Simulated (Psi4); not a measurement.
# UDSD-PBEP86/aug-cc-pVDZ (density fitting for correlation) run of CH5Si (SMILES C[SiH2]), part 2 of 2

Psi4 1.11. The steps go on from the part before.

## 3. The quartet

ch5si.py

```python
import psi4

psi4.set_memory('1600 MB')
psi4.set_num_threads(1)
psi4.core.set_output_file('run.log', False)

mol = psi4.geometry("""
0 4
C     -0.122600    -0.803200     0.095200
Si     0.176200     1.034800     0.314000
H     -0.204800    -1.054900    -0.966600
H      0.699200    -1.383300     0.519500
H     -1.047100    -1.107700     0.589500
H     -0.951500     1.846400    -0.225700
H      1.450600     1.468000    -0.326000
symmetry c1
no_reorient
no_com
""")

options = {'basis': 'aug-cc-pVDZ', 'reference': 'uks', 'puream': True, 'e_convergence': 1e-09, 'd_convergence': 1e-08, 'scf_type': 'pk', 'dft_radial_points': 99, 'dft_spherical_points': 590, 'num_frozen_docc': 6, 'maxiter': 200}
psi4.set_options(options)

e_tot = psi4.energy("DSD-PBEP86")
print(f'DSD-PBEP86 energy: {e_tot:.10f} Eh')
```

On the command line:

```
$ python ch5si.py
```

run.log:

```text
=> Loading Basis Set <=

    Name: AUG-CC-PVDZ
    Role: ORBITAL
    Keyword: BASIS

         ---------------------------------------------------------
                                   SCF
                              UKS Reference
                        1 Threads,   1525 MiB Core
         ---------------------------------------------------------

  ==> Geometry <==

    Molecular point group: c1
    Full point group: C1

    Geometry (in Angstrom), charge = 0, multiplicity = 4:

       Center              X                  Y                   Z               Mass
    ------------   -----------------  -----------------  -----------------  -----------------
         C           -0.122600000000    -0.803200000000     0.095200000000    12.000000000000
         SI           0.176200000000     1.034800000000     0.314000000000    27.976926534650
         H           -0.204800000000    -1.054900000000    -0.966600000000     1.007825032230
         H            0.699200000000    -1.383300000000     0.519500000000     1.007825032230
         H           -1.047100000000    -1.107700000000     0.589500000000     1.007825032230
         H           -0.951500000000     1.846400000000    -0.225700000000     1.007825032230
         H            1.450600000000     1.468000000000    -0.326000000000     1.007825032230

  Running in c1 symmetry.

  Rotational constants: A =      2.08979  B =      0.31602  C =      0.30988 [cm^-1]
  Rotational constants: A =  62650.46515  B =   9474.10834  C =   9289.86300 [MHz]
  Nuclear repulsion =   55.683077117445883

  Charge       = 0
  Multiplicity = 4
  Electrons    = 25
  Nalpha       = 14
  Nbeta        = 11

  ==> Algorithm <==

  SCF Algorithm Type is PK.
  DIIS enabled.
  MOM disabled.
  Fractional occupation disabled.
  Guess Type is SAD.
  Energy threshold   = 1.00e-09
  Density threshold  = 1.00e-08
  Integral threshold = 1.00e-12

  ==> Primary Basis <==

  Basis Set: AUG-CC-PVDZ
    Blend: AUG-CC-PVDZ
    Number of shells: 45
    Number of basis functions: 95
    Number of Cartesian functions: 99
    Spherical Harmonics?: true
    Max angular momentum: 2

  ==> DFT Potential <==

   => LibXC <=

    Version 7.1.2

   => Composite Functional: DSD-PBEP86 <=

    DSD-PBEP86 SCS Double Hybrid XC Functional (not dispersion corrected)

    Deriv               =              1
    GGA                 =           TRUE
    Meta                =          FALSE

    Exchange Hybrid     =           TRUE
    MP2 Hybrid          =           TRUE

   => Exchange Functionals <=

    0.2800     XC_GGA_X_PBE

   => Exact (HF) Exchange <=

    0.7200               HF

   => Correlation Functionals <=

    0.4400     XC_GGA_C_P86

   => MP2 Correlation <=

    MP2 SCS Hybrid      =           TRUE
    MP2 OS Alpha        =       0.510000
    MP2 SS Alpha        =       0.360000

   => LibXC Density Thresholds  <==

    XC_GGA_C_P86:  1.00E-15
    XC_GGA_X_PBE:  1.00E-15

   => Molecular Quadrature <=

    Radial Scheme          =       TREUTLER
    Pruning Scheme         =           NONE
    Nuclear Scheme         =       TREUTLER

    Blocking Scheme        =         OCTREE
    BS radius alpha        =              1
    Pruning alpha          =              1
    Radial Points          =             99
    Spherical Points       =            590
    Total Points           =         393157
    Total Blocks           =           2795
    Max Points             =            256
    Max Functions          =             95
    Weights Tolerance      =       1.00E-15

  ==> Integral Setup <==

  Using in-core PK algorithm.
   Calculation information:
      Number of atoms:                   7
      Number of AO shells:              45
      Number of primitives:            113
      Number of atomic orbitals:        99
      Number of basis functions:        95

      Integral cutoff                 1.00e-12
      Number of threads:                 1

  Performing in-core PK
  Using 20798160 doubles for integral storage.
  We computed 536120 shell quartets total.
  Whereas there are 536130 unique shell quartets.

  ==> DiskJK: Disk-Based J/K Matrices <==

    J tasked:                  Yes
    K tasked:                  Yes
    wK tasked:                  No
    Memory [MiB]:              621
    Schwarz Cutoff:          1E-12

  Cached 33.3% of DFT collocation blocks in 0.353 [GiB].

  Minimum eigenvalue in the overlap matrix is 5.0865526833E-04.
  Reciprocal condition number of the overlap matrix is 5.1570932373E-05.
    Using symmetric orthogonalization.

  ==> Pre-Iterations <==

  SCF Guess: Superposition of Atomic Densities via on-the-fly atomic UHF (no occupation information).

   -------------------------
    Irrep   Nso     Nmo
   -------------------------
     A         95      95
   -------------------------
    Total      95      95
   -------------------------

  ==> Iterations <==

                        Total Energy        Delta E     RMS |[F,P]|

   @UKS iter SAD:  -329.41075321382107   -3.29411e+02   0.00000e+00
   @UKS iter   1:  -329.52764934998589   -1.16896e-01   5.75950e-03 ADIIS/DIIS
   @UKS iter   2:  -329.56170252753611   -3.40532e-02   5.00010e-03 ADIIS/DIIS
   @UKS iter   3:  -329.71382589887475   -1.52123e-01   6.80764e-04 ADIIS/DIIS
   @UKS iter   4:  -329.72072996305940   -6.90406e-03   2.72801e-04 ADIIS/DIIS
   @UKS iter   5:  -329.72377970395240   -3.04974e-03   1.74655e-04 ADIIS/DIIS
   @UKS iter   6:  -329.72633097066517   -2.55127e-03   1.01631e-04 ADIIS/DIIS
   @UKS iter   7:  -329.72771364452996   -1.38267e-03   7.48902e-05 DIIS
   @UKS iter   8:  -329.72867124921453   -9.57605e-04   5.49473e-05 DIIS
   @UKS iter   9:  -329.72951038721487   -8.39138e-04   3.46781e-05 DIIS
   @UKS iter  10:  -329.72962371036647   -1.13323e-04   2.21483e-05 DIIS
   @UKS iter  11:  -329.72974810664238   -1.24396e-04   1.44945e-05 DIIS
   @UKS iter  12:  -329.72978132203377   -3.32154e-05   6.63637e-06 DIIS
   @UKS iter  13:  -329.72978947869285   -8.15666e-06   3.37035e-06 DIIS
   @UKS iter  14:  -329.72979180270721   -2.32401e-06   2.02633e-06 DIIS
   @UKS iter  15:  -329.72979262202375   -8.19317e-07   1.36677e-06 DIIS
   @UKS iter  16:  -329.72979279612088   -1.74097e-07   1.22469e-06 DIIS
   @UKS iter  17:  -329.72979284259674   -4.64759e-08   1.24598e-06 DIIS
   @UKS iter  18:  -329.72979262345467    2.19142e-07   1.10409e-06 DIIS
   @UKS iter  19:  -329.72979216043518    4.63019e-07   5.39053e-07 DIIS
   @UKS iter  20:  -329.72979209087771    6.95575e-08   1.63330e-07 DIIS
   @UKS iter  21:  -329.72979209078346    9.42464e-11   6.15588e-08 DIIS
   @UKS iter  22:  -329.72979209085764   -7.41807e-11   2.79812e-08 DIIS
   @UKS iter  23:  -329.72979209090676   -4.91127e-11   1.87770e-08 DIIS
   @UKS iter  24:  -329.72979209092421   -1.74509e-11   1.23712e-08 DIIS
   @UKS iter  25:  -329.72979209094581   -2.16005e-11   9.08389e-09 DIIS
  Energy and wave function converged.

  ==> Post-Iterations <==

   Electrons on quadrature grid:
      Nalpha   =   14.0000201133 ; deviation = 2.011e-05
      Nbeta    =   10.9999999348 ; deviation = -6.522e-08
      Ntotal   =   25.0000200481 ; deviation = 2.005e-05

   @Spin Contamination Metric:   1.602923334E-02
   @S^2 Expected:                3.750000000E+00
   @S^2 Observed:                3.766029233E+00
   @S   Expected:                1.500000000E+00
   @S   Observed:                1.500000000E+00

    Orbital Energies [Eh]
    ---------------------

    Alpha Occupied:

       1A    -67.929224     2A    -10.881838     3A     -5.915077
       4A     -4.107987     5A     -4.107710     6A     -4.099097
       7A     -0.908370     8A     -0.752159     9A     -0.606946
      10A     -0.544018    11A     -0.528977    12A     -0.482212
      13A     -0.340930    14A     -0.112426

    Alpha Virtual:

      15A      0.017399    16A      0.019378    17A      0.022868
      18A      0.033315    19A      0.047520    20A      0.064146
      21A      0.066716    22A      0.078294    23A      0.094863
      24A      0.103719    25A      0.112847    26A      0.123602
      27A      0.124804    28A      0.136240    29A      0.162644
      30A      0.163598    31A      0.167693    32A      0.227331
      33A      0.230633    34A      0.276897    35A      0.282732
      36A      0.309157    37A      0.321540    38A      0.347609
      39A      0.356281    40A      0.359157    41A      0.379169
      42A      0.392749    43A      0.395858    44A      0.414598
      45A      0.419567    46A      0.449146    47A      0.459194
      48A      0.465000    49A      0.482621    50A      0.498799
      51A      0.510144    52A      0.514514    53A      0.549006
      54A      0.572419    55A      0.584322    56A      0.619730
      57A      0.638852    58A      0.645285    59A      0.678600
      60A      0.691443    61A      0.742994    62A      0.789438
      63A      0.835599    64A      0.850748    65A      0.884171
      66A      0.900016    67A      0.970113    68A      1.005884
      69A      1.013429    70A      1.073683    71A      1.176539
      72A      1.250349    73A      1.307974    74A      1.319519
      75A      1.633597    76A      1.634764    77A      1.643581
      78A      1.726543    79A      1.767297    80A      1.789734
      81A      1.850568    82A      1.877055    83A      1.933950
      84A      1.958133    85A      1.988149    86A      2.016360
      87A      2.064679    88A      2.102269    89A      2.167328
      90A      2.285230    91A      2.402029    92A      2.418733
      93A      2.684300    94A      2.793371    95A      2.803874

    Beta Occupied:

       1A    -67.921856     2A    -10.880765     3A     -5.904699
       4A     -4.094692     5A     -4.092204     6A     -4.087258
       7A     -0.895740     8A     -0.608293     9A     -0.532404
      10A     -0.531471    11A     -0.433807

    Beta Virtual:

      12A     -0.221712    13A     -0.035398    14A      0.014272
      15A      0.026800    16A      0.038429    17A      0.042039
      18A      0.058336    19A      0.067400    20A      0.075053
      21A      0.075668    22A      0.112007    23A      0.124750
      24A      0.128206    25A      0.134369    26A      0.140347
      27A      0.156455    28A      0.164882    29A      0.180038
      30A      0.186500    31A      0.193017    32A      0.247346
      33A      0.249125    34A      0.309758    35A      0.312802
      36A      0.328685    37A      0.347639    38A      0.369117
      39A      0.369904    40A      0.382359    41A      0.393425
      42A      0.404870    43A      0.412827    44A      0.433146
      45A      0.433439    46A      0.473830    47A      0.475674
      48A      0.484318    49A      0.492286    50A      0.516141
      51A      0.519482    52A      0.526132    53A      0.570741
      54A      0.595879    55A      0.600669    56A      0.633623
      57A      0.646514    58A      0.662533    59A      0.700744
      60A      0.720882    61A      0.784357    62A      0.817898
      63A      0.862810    64A      0.870767    65A      0.913942
      66A      0.928884    67A      0.981772    68A      1.013954
      69A      1.018236    70A      1.124943    71A      1.236039
      72A      1.257883    73A      1.318359    74A      1.340603
      75A      1.638746    76A      1.645682    77A      1.704125
      78A      1.772292    79A      1.786033    80A      1.837336
      81A      1.875297    82A      1.916627    83A      1.963683
      84A      1.973882    85A      2.005491    86A      2.046627
      87A      2.081406    88A      2.108839    89A      2.207126
      90A      2.288732    91A      2.405295    92A      2.424590
      93A      2.687421    94A      2.796049    95A      2.806404

    Final Occupation by Irrep:
              A
    DOCC [    11 ]
    SOCC [     3 ]
    NA   [    14 ]
    NB   [    11 ]

  @UKS Final Energy:  -329.72979209094581

   => Energetics <=

    Nuclear Repulsion Energy =             55.6830771174458832
    One-Electron Energy =                -563.8594891162038039
    Two-Electron Energy =                 186.4143470258892421
    DFT Exchange-Correlation Energy =      -7.9677271180770903
    Empirical Dispersion Energy =           0.0000000000000000
    VV10 Nonlocal Energy =                  0.0000000000000000
    Total Energy =                       -329.7297920909458071

  UHF NO Occupations:
  HONO-2 :   12  A 1.0000000
  HONO-1 :   13  A 1.0000000
  HONO-0 :   14  A 1.0000000
  LUNO+0 :   15  A 0.0067605
  LUNO+1 :   16  A 0.0010892
  LUNO+2 :   17  A 0.0001183
  LUNO+3 :   18  A 0.0000560

Computation Completed

Properties will be evaluated at   0.000000,   0.000000,   0.000000 [a0]

Properties computed using the SCF density matrix

 Multipole Moments:

 ------------------------------------------------------------------------------------
     Multipole            Electronic (a.u.)      Nuclear  (a.u.)        Total (a.u.)
 ------------------------------------------------------------------------------------

 L = 1.  Multiply by 2.5417464519 to convert [e a0] to [Debye]
 Dipole X            :         -3.1601716            3.1702045            0.0100330
 Dipole Y            :        -17.6558483           17.8324006            0.1765523
 Dipole Z            :         -9.0065400            8.6131827           -0.3933573
 Magnitude           :                                                    0.4312787

 ------------------------------------------------------------------------------------

	total time  =         47 seconds =       0.78 minutes

   => Loading Basis Set <=

    Name: (AUG-CC-PVDZ AUX)
    Role: RIFIT
    Keyword: DF_BASIS_MP2

	 --------------------------------------------------------
	                          DF-MP2
	      2nd-Order Density-Fitted Moller-Plesset Theory
	              UMP2 Wavefunction,   1 Threads

	 --------------------------------------------------------

	 --------------------------------------------------------
	                 NBF =    95, NAUX =   279
	 --------------------------------------------------------
	   CLASS    FOCC     OCC    AOCC    AVIR     VIR    FVIR
	   ALPHA       6      14       8      81      81       0
	    BETA       6      11       5      84      84       0
	 --------------------------------------------------------

	-----------------------------------------------------------
	 ==================> DF-MP2 Energies <====================
	-----------------------------------------------------------
	 Reference Energy          =    -329.7297920909458071 [Eh]
	 Singles Energy            =      -0.0000000000000000 [Eh]
	 Same-Spin Energy          =      -0.0658499380384040 [Eh]
	 Opposite-Spin Energy      =      -0.2182928371753260 [Eh]
	 Correlation Energy        =      -0.2841427752137299 [Eh]
	 Total Energy              =    -330.0139348661595591 [Eh]
	-----------------------------------------------------------
	 ================> DF-SCS-MP2 Energies <==================
	-----------------------------------------------------------
	 SCS Same-Spin Scale       =       0.3600000000000000 [-]
	 SCS Opposite-Spin Scale   =       0.5100000000000000 [-]
	 SCS Same-Spin Energy      =      -0.0237059776938254 [Eh]
	 SCS Opposite-Spin Energy  =      -0.1113293469594163 [Eh]
	 SCS Correlation Energy    =      -0.2839013839565258 [Eh]
	 SCS Total Energy          =    -330.0136934749023112 [Eh]
	-----------------------------------------------------------

    DSD-PBEP86 Energy Summary
    -------------------------
    DFT Reference Energy                  =  -329.7297920909458071
    Scaled MP2 Correlation                =    -0.1350353246532417
    @Final double-hybrid DFT total energy =  -329.8648274155990521

	total time  =          1 seconds =       0.02 minutes
```

The script printed:

```text
DSD-PBEP86 energy: -329.8648274156 Eh
```

It took 49 s on 1 thread of Intel Xeon 6975P-C (Granite Rapids), shared host; peak memory 0.85 GiB.

## 4. Summary of results

The summary covers parts 1 to 2.

At UDSD-PBEP86/aug-cc-pVDZ (density fitting for correlation), 6 core orbitals frozen:

| quantity | value |
| --- | --- |
| doublet: total energy | -330.16628 Eh |
| doublet: HOMO energy (SCF part's orbitals) (highest over α and β) | -7.69 eV |
| doublet: LUMO energy (SCF part's orbitals) (lowest over α and β) | -0.15 eV |
| doublet: ⟨S²⟩ | 0.753 |
| quartet: total energy | -329.86483 Eh |
| quartet: HOMO energy (SCF part's orbitals) (highest over α and β) | -3.06 eV |
| quartet: ⟨S²⟩ | 3.766 |
| vertical energy of the quartet above the doublet | 8.203 eV |

In words: At this shape the quartet lies 8.20 eV (189 kcal/mol) above the doublet.
